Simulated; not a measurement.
Input (RI-MP2/aug-cc-pVQZ):
A basis named .json is the Basis Set Exchange file of that set.

Input:
```yaml
crystal:
  periodic: [false, false, false]
  atoms:
    - {symbol: C, position_ang: [1.04927885, -0.58527834, 0.04637878]}
    - {symbol: C, position_ang: [-0.00995392, 0.50709806, 0.03465196]}
    - {symbol: O, position_ang: [-1.29849738, 0.08458737, -0.10215282]}
    - {symbol: H, position_ang: [0.03307897, 1.12810814, 0.95086167]}
    - {symbol: H, position_ang: [0.17606814, 1.24831543, -0.76718230]}
    - {symbol: H, position_ang: [2.04743003, -0.15600391, 0.15948807]}
    - {symbol: H, position_ang: [0.87458400, -1.27550716, 0.87275301]}
    - {symbol: H, position_ang: [1.02086827, -1.15252975, -0.88488227]}
basis:
  gaussian:
    orbitals: aug-cc-pVQZ
    fitting: {mean_field: def2-universal-jkfit, correlation: aug-cc-pVQZ-RIFIT.json}
total_charge: -1
magnetization: {spin_polarized: false}
correlation: {method: mp2, electrons: outside_noble_gas}
```

End of the output:

```
integrals: 0.69 GiB planned
317 factors; integrals over basis functions are off by at most 4.0e0 eV
mean field: 1.59 GiB planned
mean field evaluation 1: about -4175.3818 eV, gradient 2.7e1 eV
mean field evaluation 2: about -4176.8168 eV, gradient 1.8e1 eV
mean field evaluation 4: about -4177.3773 eV, gradient 7.9e-1 eV
mean field evaluation 8: about -4177.3803 eV, gradient 3.0e-6 eV
mean field -4177.38034062 eV, -153.5158959878 hartree, gradient 3.0e-6 eV, S^2 0.000000; 0 other end points of the search recorded, 0 dependent functions left out
3 core orbitals not correlated
904 factors; their error is unknown
reference -4177.38034062 eV, -153.5158959878 hartree; 10, 10 occupied and 457, 457 virtual orbitals, 904 factors
second order -18.19759081 eV of doubles, -0.00000000 eV of singles
Total energy: -4195.57793144 eV, -154.1846451154 hartree
```

This state (charge -1, singlet) is run at the B3LYP-D3(BJ)/def2-TZVP geometry of the species with charge 0 and multiplicity 2 (the ethoxy radical), a Cs structure that is a saddle point at that level.
